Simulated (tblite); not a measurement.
Compound: ethylisocyanate, C3H5NO.
Structure used (GFN2-xTB), in Å, numbered top down from 1:
```
atom  x, y, z in Å
C1    -1.0915   -0.4753    0.0647
C2    -0.2357    0.7797   -0.0696
N3     1.1429    0.4884   -0.2363
C4     2.0107   -0.2924   -0.0247
O5     2.9820   -0.9188    0.0770
H6    -2.1335   -0.1960    0.1981
H7    -1.0041   -1.0915   -0.8272
H8    -0.7712   -1.0618    0.9231
H9    -0.5432    1.3591   -0.9452
H10   -0.3473    1.4133    0.8177
```

Calculated harmonic vibrations of the isolated species, GFN2-xTB (tblite), most abundant isotopes, no scaling. Errors from tens to a few hundred cm⁻¹ against measured bands are possible. One conformer, not necessarily the lowest.

Harmonic wavenumbers (cm⁻¹): 51.1, 134.0, 235.0, 414.9, 457.4, 540.1, 820.8, 859.0, 1035.5, 1088.5, 1128.8, 1239.4, 1316.9, 1404.0, 1463.0, 1483.7, 1494.8, 1538.1, 2526.3, 2917.9, 2953.9, 3039.1, 3044.1, 3046.5.

A = 16518, B = 2846, C = 2510 MHz; mass 71.037 u (most abundant isotopes); point group C1, symmetry number 1.

Problem. What is the zero-point energy?

Solution. ½Σν̃ = 17116 cm⁻¹ = 48.94 kcal/mol.

Problem. What is S at 500 K and 1 bar for an ideal gas of classical rigid rotors and harmonic oscillators?

Solution. Translation 41.29, rotation 26.95, vibration 20.84: S = 89.1 cal/(mol K).

Problem. And Cp and H(500 K) − H(0)?

Solution. Cp = 28.51 cal/(mol K), of which vibrations give 20.56 (their classical limit is 24 R = 47.7); H(500 K) − H(0) = 9.23 kcal/mol without the zero-point energy, 5.25 from vibrations.

Problem. Which modes carry the vibrational entropy at 500 K?

Solution. 51.1 cm⁻¹: 5.80; 134.0 cm⁻¹: 3.89; 235.0 cm⁻¹: 2.80; 414.9 cm⁻¹: 1.75; 457.4 cm⁻¹: 1.58; 540.1 cm⁻¹: 1.30 cal/(mol K); the other 18 give 3.72 together.

Problem. How do the functions run with temperature in this model?

Solution. 
```csv
T (K),S (cal/(mol K)),Cp (cal/(mol K)),H − H(0) (kcal/mol),G − H(0) (kcal/mol),ln q(vib)
50,51.6,10.4,0.45,-2.13,0.28
100,59.4,12.5,1.02,-4.92,0.85
298.15,76.6,20.4,4.27,-18.56,3.05
373.15,81.5,23.5,5.92,-24.49,3.85
750,102.2,36.0,17.35,-59.27,7.80
1000,113.3,41.2,27.05,-86.24,10.28
```

q(vib) and H(0) count from the zero-point level.

Hindered rotation and anharmonicity are outside this model. Other conformers, if any are populated, would add a mixing term that is left out.

Run on one thread, x86-64 server, shared host. This covers the Hessian and the dipole derivatives.
